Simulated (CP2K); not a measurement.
**Si3H7 (SMILES [SiH3][SiH][SiH3]) at GFN2-xTB**

What is the energy change on altering one bond length of Si3H7 at GFN2-xTB? 

The results are computed with CP2K 2026.2.

5 further runs of the same task are left out: 5 set aside as unsound or not needed. Runs told in other sessions of the task aren't counted.

### Step 1. The structure to begin with

Si3H7 has 10 atoms, charge 0, and is taken as a doublet. SMILES: `[SiH3][SiH][SiH3]`. Geometry: relaxed at PBE0-D4/def2-TZVP.

Bond lengths: Si1–Si2 2.324 Å, Si2–Si3 2.324 Å, Si1–H4 1.487 Å, Si1–H5 1.487 Å, Si1–H6 1.490 Å, Si2–H7 1.491 Å, Si3–H8 1.487 Å, Si3–H9 1.490 Å, Si3–H10 1.487 Å. Some angles: Si1–Si2–Si3 117.3°, Si1–Si2–H7 113.2°, Si3–Si2–H7 113.2°, Si2–Si1–H4 108.6°, Si2–Si1–H5 110.1°, Si2–Si1–H6 112.2°, Si2–Si3–H8 108.6°, Si2–Si3–H9 112.2°, Si2–Si3–H10 110.1°, H4–Si1–H5 109.1°.

### Step 2. A single-point energy at GFN2-xTB

mol.inp reads:

```
&GLOBAL
  PROJECT mol
  RUN_TYPE ENERGY
  PRINT_LEVEL MEDIUM
&END GLOBAL
&FORCE_EVAL
  METHOD QUICKSTEP
  &DFT
    CHARGE 0
    MULTIPLICITY 2
    SPIN_POLARIZED T
    # Quickstep
    &QS
      METHOD XTB
      EPS_DEFAULT 1.0E-10
      &XTB
        GFN_TYPE TBLITE
        &TBLITE
          METHOD GFN2
        &END TBLITE
        CHECK_ATOMIC_CHARGES F
      &END XTB
    &END QS
    # cluster boundary conditions
    &POISSON
      PERIODIC NONE
      POISSON_SOLVER ANALYTIC
    &END POISSON
    # SCF settings
    &SCF
      SCF_GUESS ATOMIC
      EPS_SCF 1.0E-06
      MAX_SCF 150
      ADDED_MOS 8
      &DIAGONALIZATION
        ALGORITHM STANDARD
      &END DIAGONALIZATION
      &MIXING
        METHOD DIRECT_P_MIXING
        ALPHA 0.4
      &END MIXING
      &SMEAR ON
        METHOD FERMI_DIRAC
        ELECTRONIC_TEMPERATURE [K] 300
        FIXED_MAGNETIC_MOMENT 1.0
      &END SMEAR
    &END SCF
    &PRINT
      &MOMENTS
        PERIODIC F
        REFERENCE COM
        MAX_MOMENT 1
      &END MOMENTS
      &MO ON
        ENERGIES T
        OCCUPATION_NUMBERS T
        NDIGITS 6
        &EACH
          QS_SCF 0
        &END EACH
        ADD_LAST NUMERIC
      &END MO
      &HIRSHFELD OFF
      &END HIRSHFELD
    &END PRINT
  &END DFT
  # structure
  &SUBSYS
    &CELL
      ABC [angstrom] 20.6 20 21.1
      PERIODIC NONE
    &END CELL
    &COORD
      Si    -1.326900     0.854900    -1.209200
      Si     0.719400    -0.131600    -0.719600
      Si     1.000400    -1.003300     1.416100
      H     -2.411900    -0.065200    -0.777100
      H     -1.443700     1.089800    -2.673000
      H     -1.505500     2.157900    -0.508900
      H      1.885800     0.672200    -1.184600
      H     -0.178100    -1.849500     1.741300
      H      1.115000     0.064100     2.449300
      H      2.228500    -1.840300     1.468800
    &END COORD
    &TOPOLOGY
      &CENTER_COORDINATES
      &END CENTER_COORDINATES
    &END TOPOLOGY
  &END SUBSYS
&END FORCE_EVAL
```

Launch:

```console
$ OMP_NUM_THREADS=1 cp2k.psmp -i mol.inp -o mol.out
```

The log of the run:

```text
CP2K| version string:                                       CP2K version 2026.2
[...]
 GLOBAL| Method name                                                        CP2K
[...]
 GLOBAL| Run type                                                         ENERGY
[...]
                             - Atoms:                                         10
[...]
                             - Spherical basis functions:                     34
[...]
 Number of electrons:                                                         10
[...]
  *** SCF run converged in    14 steps ***
[...]
  Fermi energy:                                                -0.27155872718897
[...]
 TB_DIPOLE| Moment [Debye]          0.58793886      -0.35157051      -0.77045139
 TB_DIPOLE| Derivative [a.u.]       0.00000000       0.00000000       0.00000000
[...]
 ENERGY| Total FORCE_EVAL ( QS ) energy [hartree]             -8.685440251786796
[...]
```

Wall time 0.3 s (1 thread of Arm Neoverse V1, shared host); peak memory 0.14 GiB.

### Step 3. The distorted shape

run.inp reads:

```
&GLOBAL
    PROJECT run
    RUN_TYPE ENERGY
    PRINT_LEVEL MEDIUM
&END GLOBAL

&FORCE_EVAL
    METHOD QS
    &DFT
        MULTIPLICITY 2
        LSD T
        &QS
            METHOD XTB
            EPS_DEFAULT 1.0E-10
            &XTB
                GFN_TYPE TBLITE
                &TBLITE
                    METHOD GFN2
                &END TBLITE
                CHECK_ATOMIC_CHARGES F
            &END XTB
        &END QS
        ! isolated system
        &POISSON
            PERIODIC NONE
            POISSON_SOLVER ANALYTIC
        &END POISSON
        &SCF
            SCF_GUESS ATOMIC
            EPS_SCF 1.0E-06
            MAX_SCF 150
            ADDED_MOS 8
            &DIAGONALIZATION
                ALGORITHM STANDARD
            &END DIAGONALIZATION
            &MIXING
                METHOD DIRECT_P_MIXING
                ALPHA 0.4
            &END MIXING
            &SMEAR ON
                METHOD FERMI_DIRAC
                ELECTRONIC_TEMPERATURE [K] 300
                FIXED_MAGNETIC_MOMENT 1.0
            &END SMEAR
        &END SCF
        ! extra output
        &PRINT
            &MOMENTS
                PERIODIC F
                REFERENCE COM
                MAX_MOMENT 1
            &END MOMENTS
            &MO ON
                ENERGIES T
                OCCUPATION_NUMBERS T
                NDIGITS 6
                &EACH
                    QS_SCF 0
                &END EACH
                ADD_LAST NUMERIC
            &END MO
            &HIRSHFELD OFF
            &END HIRSHFELD
        &END PRINT
    &END DFT
    &SUBSYS
        &CELL
            ABC 20.6 20.3 21.1
            PERIODIC NONE
        &END CELL
        &COORD
            Si    -0.973336     1.108770    -1.306764
            Si     1.072964     0.122270    -0.817164
            Si     1.353964    -0.749430     1.318536
            H     -2.058336     0.188670    -0.874664
            H     -1.090136     1.343670    -2.770564
            H     -1.151936     2.411770    -0.606464
            H      2.239364     0.926070    -1.282164
            H     -0.178100    -1.849500     1.741300
            H      1.468564     0.317970     2.351736
            H      2.582064    -1.586430     1.371236
        &END COORD
        &TOPOLOGY
            &CENTER_COORDINATES
            &END CENTER_COORDINATES
        &END TOPOLOGY
    &END SUBSYS
&END FORCE_EVAL
```

Launch:

```console
$ OMP_NUM_THREADS=1 cp2k.psmp -i run.inp > run.out 2>&1
```

The log of the run:

```text
CP2K| version string:                                       CP2K version 2026.2
[...]
 GLOBAL| Method name                                                        CP2K
[...]
 GLOBAL| Run type                                                         ENERGY
[...]
                             - Atoms:                                         10
[...]
                             - Spherical basis functions:                     34
[...]
 Number of electrons:                                                         10
[...]
  *** SCF run converged in    16 steps ***
[...]
  Fermi energy:                                                -0.28459892193812
[...]
 TB_DIPOLE| Moment [Debye]          1.58802580       0.55696337      -1.23854541
 TB_DIPOLE| Derivative [a.u.]       0.00000000       0.00000000       0.00000000
[...]
 ENERGY| Total FORCE_EVAL ( QS ) energy [hartree]             -8.656874378667480
[...]
```

Run time: 0.3 s. Hardware: 1 thread of Arm Neoverse V1, shared host; peak memory 0.14 GiB.

### Step 4. Outcome

Level: GFN2-xTB.

| quantity | value |
| --- | --- |
| first shape: total energy | -8.68544 Eh |
| first shape: dipole moment (from atomic charges alone) | 1.03 D |
| first shape: HOMO energy (highest over α and β) | -7.97 eV |
| first shape: LUMO energy (lowest over α and β) | -7.42 eV |
| first shape: dispersion energy | -19.20 kJ/mol |
| distorted shape: total energy | -8.65687 Eh |
| distorted shape: dipole moment (from atomic charges alone) | 2.09 D |
| distorted shape: HOMO energy (highest over α and β) | -8.06 eV |
| distorted shape: LUMO energy (lowest over α and β) | -7.52 eV |
| distorted shape: dispersion energy | -23.57 kJ/mol |
| energy change with the Si3–H8 bond stretched from 1.487 to 1.933 Å | 0.777 eV |

With the Si3–H8 bond stretched from 1.487 to 1.933 Å the energy rises by 0.78 eV (75.0 kJ/mol). The first shape isn't relaxed at this level, so the change isn't measured from a minimum. The dipole (first shape) comes from point charges on the atoms alone, without atomic dipoles, so it is partial. The dipole (distorted shape) comes from point charges on the atoms alone, without atomic dipoles, so it is partial.
